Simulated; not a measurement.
Input (PBE0/def2-QZVPP): A basis named .json is the Basis Set Exchange file of that set.

Input:
```yaml
crystal:
  periodic: [false, false, false]
  atoms:
    - {symbol: C, position_ang: [0.00208896, 0.11076286, 0.56554208]}
    - {symbol: C, position_ang: [0.00769666, 1.29361937, -0.33312299]}
    - {symbol: C, position_ang: [-0.00859851, -1.22977573, -0.19896260]}
    - {symbol: H, position_ang: [-0.87541578, 0.14180117, 1.21884811]}
    - {symbol: H, position_ang: [0.88120435, 0.13115753, 1.21648066]}
    - {symbol: H, position_ang: [-0.01458955, -2.07109408, 0.49776324]}
    - {symbol: H, position_ang: [0.93564434, 1.69815158, -0.71482722]}
    - {symbol: H, position_ang: [-0.91438724, 1.68006178, -0.74684719]}
    - {symbol: H, position_ang: [-0.89180820, -1.30714854, -0.83534718]}
    - {symbol: H, position_ang: [0.87222938, -1.32056836, -0.83680937]}
basis:
  gaussian:
    orbitals: def2-QZVPP.json
hamiltonian:
  xc: {name: PBE0}
magnetization: {spin_polarized: true, initial_magnetization: 1}
```

End of the output:

```
WARN dft: RAYON_NUM_THREADS=4 ignored (pool sized by the plan → 4); use --threads N
Functional definition: PBE0
integrals: 0.27 GiB planned
963 factors; their error is unknown
mean field: 3.46 GiB planned
mean field evaluation 1: about -3212.7361 eV, gradient 4.2e1 eV
mean field evaluation 2: about -3209.3852 eV, gradient 4.8e1 eV
mean field evaluation 4: about -3220.9735 eV, gradient 1.5e0 eV
mean field evaluation 8: about -3220.9816 eV, gradient 3.4e-2 eV
mean field evaluation 16: about -3220.9817 eV, gradient 1.3e-5 eV
mean field -3220.98165568 eV, -118.3688925864 hartree, gradient 1.3e-5 eV, S^2 0.754992; 0 other end points of the search recorded, 0 dependent functions left out
reference -3220.98169304 eV, -118.3688939595 hartree; 13, 12 occupied and 368, 369 virtual orbitals, 963 factors
Total energy: -3220.98169304 eV, -118.3688939595 hartree
```
